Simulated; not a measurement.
Donors bound to Ga(H)3. Isolated molecules, 0 K electronic values unless said otherwise. One relaxed conformer stands for each flexible species; it need not be the lowest. Strings in code marks are SMILES.

Quantity: electronic binding energy of the ligand (relaxed singlet parts, no counterpoise or zero-point term), in kcal/mol.

Case: S(CH3)2: [Ga(H)3(S(CH3)2)]. The other species in the difference include `[GaH3]` (neutral, multiplicity 1). Geometry of [Ga(H)3(S(CH3)2)] (neutral, multiplicity 1, Å):

```xyz
13

Ga    -0.1519     0.1983    -0.2132
H     -0.0995     0.5471    -1.7525
H     -0.1613     1.4047     0.8199
H     -0.7703    -1.1772     0.2539
C      2.3271    -0.4620     1.9228
S      2.2705    -0.3505     0.1236
C      3.0048     1.2762    -0.1362
H      1.7889     0.3843     2.3731
H      3.3707    -0.4917     2.2656
H      1.8244    -1.3989     2.1980
H      2.4358     2.0419     0.4104
H      2.9460     1.4813    -1.2136
H      4.0575     1.2689     0.1789
```

Q: Predict the electronic binding energy of the ligand (relaxed singlet parts, no counterpoise or zero-point term) from frozen-core CCSD(T)/cc-pVTZ // PBE0-D3(BJ)/def2-SVP.

A: 20.2 kcal/mol.
